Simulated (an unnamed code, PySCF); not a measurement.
Wanted: the gas-phase enthalpy of formation of COc1cscn1 at 298 K. Reaction (SMILES): COc1cscn1 + 4 C (CH4) + N (NH3) + O (H2O) + S (H2S) → C=C (C2H4) + C=N (CH3N) + CN (CH5N) [methanamine] + 2 CO (CH4O) [methanol] + 2 CS (CH4S) [methanethiol]; bond separation energy.

Structures are relaxed separately at B3LYP-D3(BJ)/def2-TZVP in the unnamed code, one conformer each, not searched for the lowest. Valence correlation only, unless marked. Open shells are spin-unrestricted. No spin-orbit coupling. No relativistic terms. CBS marks a two-point X^-3 extrapolation of the correlation energy; Hartree-Fock from the larger set. [CCSD(T)-MP2]/basis is that difference in the basis named. Unstable Hartree-Fock reference: COc1cscn1. Thermal terms are rigid-rotor harmonic-oscillator values from B3LYP-D3(BJ) frequencies (PySCF) at 298.15 K and 1 atm. 1 Eh = 627.5095 kcal/mol. PBE is always shown; the other two functionals were drawn at random. The atomisation route leaves out scalar relativity and anharmonic zero-point terms, the atoms' spin-orbit terms, and in the frozen-core level the core correlation. Atomic data: G2/97 table in ASE.

Tabulated enthalpies of formation of the partners: C (CH4) -17.8 kcal/mol, ATcT 1.112; C=C (C2H4) 12.6 kcal/mol, ATcT 1.112; C=N (CH3N) 21.2 kcal/mol, ATcT 1.112; CN (CH5N) -5.0 kcal/mol, ATcT 1.112; CO (CH4O) -48.0 kcal/mol, ATcT 1.112; CS (CH4S) -5.5 kcal/mol, G2/97 table; N (NH3) -10.9 kcal/mol, ATcT 1.112; O (H2O) -57.8 kcal/mol, ATcT 1.112; S (H2S) -4.9 kcal/mol, G2/97 table. G2/97 and CRC values are older and not checked against later work.

| level | computed ΔH of the reaction (kcal/mol) | ΔHf by atomisation and measured atoms (kcal/mol) |
|---|---|---|
| PBE/def2-TZVPD (unnamed code) | 71.0 | -52.6 |
| r2SCAN-D4/def2-TZVPD (unnamed code + dftd4) | 75.1 | -11.6 |
| B3LYP-D3(BJ)/def2-TZVPD (unnamed code + dftd3) | 65.9 | -3.6 |
| RI-MP2/CBS(aug-cc-pV(T+d)Z,aug-cc-pV(Q+d)Z)+[CCSD(T)-MP2]/aug-cc-pV(T+d)Z (unnamed code) | 66.6 | 0.1 |

Derive ΔHf from the reaction at each level, and compare how far the levels part by the two routes.


The partners sum to 66.6 kcal/mol (products minus other reactants), so ΔHf = (66.6 - ΔH):
- PBE/def2-TZVPD: -4.4
- r2SCAN-D4/def2-TZVPD: -8.5
- B3LYP-D3(BJ)/def2-TZVPD: 0.7
- RI-MP2/CBS(aug-cc-pV(T+d)Z,aug-cc-pV(Q+d)Z)+[CCSD(T)-MP2]/aug-cc-pV(T+d)Z: 0.0
All levels span 9.2 kcal/mol by the reaction and 52.7 by atomisation; without PBE they span 9.2 and 11.7. The target has no sound value in the tables used.
